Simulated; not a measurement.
Input for the program: R-B2PLYP/def2-TZVPPD on C2H2 (SMILES C#C). Files ending in .json are basis or fitting sets from the Basis Set Exchange.

Input:
```yaml
crystal:
  periodic: [false, false, false]
  atoms:
    - {symbol: C, position_ang: [0.41051972, 0.07596698, 0.03502410]}
    - {symbol: C, position_ang: [0.55043701, -0.81996688, -0.74703761]}
    - {symbol: H, position_ang: [0.28303593, 0.85982101, 0.74464672]}
    - {symbol: H, position_ang: [0.67620536, -1.60768192, -1.44911977]}
basis:
  gaussian:
    orbitals: def2-TZVPPD.json
hamiltonian:
  xc: {name: B2PLYP}
magnetization: {spin_polarized: false}
correlation: {electrons: outside_noble_gas}
scf: {lower_state_search: off}
```

Output:

```
WARN dft: RAYON_NUM_THREADS=1 ignored (pool sized by the plan → 1); use --threads N
Functional definition: B2PLYP
these checks for a lower state are left out or cut short: stability, starts, cluster_reference, orbital_swaps, neighbouring_geometries, increment
integrals: 0.06 GiB planned
628 factors; integrals over basis functions are off by at most 6.8e-4 eV
mean field: 0.25 GiB planned
mean field evaluation 1: about -2097.7869 eV, gradient 3.4e1 eV
mean field evaluation 2: about -2097.7878 eV, gradient 3.4e1 eV
mean field evaluation 4: about -2100.4352 eV, gradient 1.1e0 eV
mean field evaluation 8: about -2100.4387 eV, gradient 4.0e-3 eV
mean field -2100.43872060 eV, -77.1896992536 hartree, gradient 9.6e-6 eV, S^2 0.000000; 0 other end points of the search recorded, 0 dependent functions left out
2 core orbitals not correlated
reference -2100.43883584 eV, -77.1897034887 hartree; 5, 5 occupied and 101, 101 virtual orbitals, 628 factors
second order -10.44335911 eV of doubles, -0.00000000 eV of singles
Total energy: -2103.25854280 eV, -77.2933258082 hartree
Checks for a lower state left out: stability, starts, cluster_reference, orbital_swaps, neighbouring_geometries, increment
```

Self-consistency was reached.

Cost: very roughly 1.0 core-seconds.
